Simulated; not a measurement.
Born–Oppenheimer molecular dynamics of CH6FSi (9 atoms, charge 0, multiplicity 2). It starts at the highest image of a converged band. Of that band: Neighbouring images differ by up to 1.5 eV, so the band resolves the path poorly. A vibrational analysis at the climbing image gives one clearly imaginary mode, 1207i cm⁻¹: a first-order saddle point.

Theory: UKS B3LYP-D4/def2-SVP.

* ensemble: NVE (velocity Verlet)
* time step: 0.5 fs
* steps asked: 200
* starting velocities drawn for: 300 K
* seed: 6656

First frame:

```xyz
9
Properties=species:S:1:pos:R:3
Si -0.084 0.011 -0.103
F -0.003 -0.157 1.884
C 1.738 0.009 -0.564
H 2.205 -0.954 -0.300
H 1.883 0.172 -1.645
H 2.272 0.805 -0.023
H -0.728 1.324 -0.390
H -0.831 -1.097 -0.770
H 0.273 -0.115 2.977
```

Task: How far do the bonds stretch over the last three quarters of this one trajectory? (Pairs bonded in most of those frames.)

Result: 
| bond | mean (Å) | spread (Å) | shortest | longest |
| --- | --- | --- | --- | --- |
| Si1–C3 | 1.923 | 0.043 | 1.86 | 1.98 |
| Si1–H7 | 1.507 | 0.007 | 1.49 | 1.52 |
| Si1–H8 | 1.507 | 0.010 | 1.49 | 1.52 |
| F2–H9 | 0.931 | 0.020 | 0.90 | 0.96 |
| C3–H4 | 1.105 | 0.018 | 1.08 | 1.13 |
| C3–H5 | 1.103 | 0.016 | 1.08 | 1.13 |
| C3–H6 | 1.104 | 0.012 | 1.08 | 1.13 |

Mean temperature of the second half: 1170 K. The conserved energy stayed within 0.096 meV per atom of its start (net change -0.029 meV per atom), so the integration is sound. The kinetic energy rose, since the run started high on the potential surface and went downhill. It ends in pieces (CH5Si + FH), so much of that is their flight and rotation, not heat. A run of 0.1 ps of so small a system gives no equilibrium averages.

Run time: 5.9 min on 2 threads of Arm Neoverse V1, with other jobs on the host, peak memory 0.2 GiB.
